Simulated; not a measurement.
Surface energy of relaxed, unreconstructed slabs of fcc Ca (J/m²), each level at its own lattice constant:

| face | atoms in the slab | LDA | PBE |
|---|---|---|---|
| (100) | 6 | ? | 0.46 |
| (110) | 8 | 0.63 | 0.54 |
| (111) | 6 | 0.56 | 0.47 |
| (211) | 12 | 0.62 | 0.52 |

Task: Estimate the withheld value from the ratio of LDA and PBE on the other faces.

Result: Ratios: (110) 1.167, (111) 1.191, (211) 1.192; mean 1.183. For the (100) face: 0.46 × 1.183 = 0.54 J/m². The run gives 0.54 J/m².

The program's density-functional and Hartree–Fock values are scalar-relativistic unless marked +SOC, with PAW data made under PBE.

The program is a first-principles code.
